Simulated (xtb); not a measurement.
**GFN-FF run of C2H3N (SMILES C=C[N])**

Aim: the energy change on altering one bond length of C2H3N at GFN-FF, from 2 runs. 

The results are computed with xtb 6.7.1.

5 further runs of the same task are left out: 5 set aside as unsound or not needed.

## Step 1: Starting point

C2H3N has 6 atoms, charge 0, and is taken as a triplet. As SMILES, `C=C[N]`. The coordinates come from a GFN2-xTB relaxation.

Bond lengths: C1–C2 1.391 Å, C2–N3 1.261 Å, C1–H4 1.075 Å, C1–H5 1.074 Å, C2–H6 1.103 Å. Angles: C1–C2–N3 128.2°, C1–C2–H6 115.5°, N3–C2–H6 116.3°, C2–C1–H4 119.7°, C2–C1–H5 121.3°, H4–C1–H5 119.0°.

## Step 2: Energy and forces at GFN-FF

in.coord reads:

```
$coord angs
    -0.4455000    -0.0989600    -0.5606600  C
     0.4132300     0.0953200     0.5166300  C
     0.9207700    -0.7746500     1.2749600  N
    -0.7472900    -1.0958000    -0.8272300  H
    -0.8168500     0.7294000    -1.1348600  H
     0.6756400     1.1446800     0.7311700  H
$end
```

Launch:

```sh
$ xtb in.coord --gff --uhf 2 --grad | tee out.txt
```

Log:

```text
* xtb version 6.7.1
[...]
         ::                     SUMMARY                     ::
         :::::::::::::::::::::::::::::::::::::::::::::::::::::
         :: total energy              -1.047402394043 Eh    ::
         :: gradient norm              0.065461829751 Eh/a0 ::
         ::.................................................::
         :: bond energy               -1.069353357902 Eh    ::
         :: angle energy               0.001900282696 Eh    ::
         :: torsion energy             0.000000148450 Eh    ::
         :: repulsion energy           0.050047901084 Eh    ::
         :: electrostat energy        -0.028477349811 Eh    ::
         :: dispersion energy         -0.001513288578 Eh    ::
         :: HB energy                  0.000000000000 Eh    ::
         :: XB energy                  0.000000000000 Eh    ::
         :: bonded atm energy         -0.000006729982 Eh    ::
         :: external energy            0.000000000000 Eh    ::
         :: add. restraining           0.000000000000 Eh    ::
         :: total charge              -0.000000000000 e     ::
[...]
molecular dipole:
                 x           y           z       tot (Debye)
 q only:       -0.594       0.595      -0.833       3.008
           -------------------------------------------------
          | TOTAL ENERGY               -1.047402394043 Eh   |
          | GRADIENT NORM               0.065461829751 Eh/α |
           -------------------------------------------------
########################################################################
[WARNING] Runtime exception occurred
-1- gfnff_setup: Could not read topology file.
########################################################################
[...]
```

Standard error:

```text
normal termination of xtb
```

It took 0.017 s on 1 thread of Intel Xeon 6975P-C (Granite Rapids), shared host.

## Step 3: The distorted shape, same level

in.coord reads:

```
$coord angs
    -0.3340910    -0.3474770    -0.3883940  C
     0.5246390    -0.1531970     0.6888960  C
     1.0321790    -1.0231670     1.4472260  N
    -0.6358810    -1.3443170    -0.6549640  H
    -0.8168500     0.7294000    -1.1348600  H
     0.7870490     0.8961630     0.9034360  H
$end
```

Launch:

```sh
$ xtb in.coord --gff --grad --chrg 0 --uhf 2 | tee in.out
```

Log:

```text
* xtb version 6.7.1
[...]
         ::                     SUMMARY                     ::
         :::::::::::::::::::::::::::::::::::::::::::::::::::::
         :: total energy              -0.991119114908 Eh    ::
         :: gradient norm              0.222777505333 Eh/a0 ::
         ::.................................................::
         :: bond energy               -1.004953278748 Eh    ::
         :: angle energy               0.001884312408 Eh    ::
         :: torsion energy             0.000000120218 Eh    ::
         :: repulsion energy           0.041892932549 Eh    ::
         :: electrostat energy        -0.028350828491 Eh    ::
         :: dispersion energy         -0.001557216957 Eh    ::
         :: HB energy                  0.000000000000 Eh    ::
         :: XB energy                  0.000000000000 Eh    ::
         :: bonded atm energy         -0.000035155887 Eh    ::
         :: external energy            0.000000000000 Eh    ::
         :: add. restraining           0.000000000000 Eh    ::
         :: total charge               0.000000000000 e     ::
[...]
molecular dipole:
                 x           y           z       tot (Debye)
 q only:       -0.602       0.614      -0.847       3.068
           -------------------------------------------------
          | TOTAL ENERGY               -0.991119114908 Eh   |
          | GRADIENT NORM               0.222777505333 Eh/α |
           -------------------------------------------------
########################################################################
[WARNING] Runtime exception occurred
-1- gfnff_setup: Could not read topology file.
########################################################################
[...]
```

Standard error:

```text
normal termination of xtb
```

It took 0.017 s on 1 thread of Intel Xeon 6975P-C (Granite Rapids), shared host.

## Step 4: Results

Level: GFN-FF.

```
                                                         quantity         value
                      first shape: steric energy (arbitrary zero)   -1.04740 Eh
                 first shape: dipole moment (from atomic charges)        3.01 D
                                   first shape: dispersion energy  -3.97 kJ/mol
                            first shape: largest force on an atom    2.545 eV/Å
                  distorted shape: steric energy (arbitrary zero)   -0.99112 Eh
             distorted shape: dipole moment (from atomic charges)        3.07 D
                               distorted shape: dispersion energy  -4.09 kJ/mol
                        distorted shape: largest force on an atom    8.647 eV/Å
energy change with the C1–H5 bond stretched from 1.074 to 1.396 Å      1.532 eV
```

With the C1–H5 bond stretched from 1.074 to 1.396 Å the energy rises by 1.53 eV (148 kJ/mol). The first shape isn't relaxed at this level, so the change isn't measured from a minimum. The largest force (first shape) is 2.55 eV/Å: the shape isn't a stationary point for this species at this level.
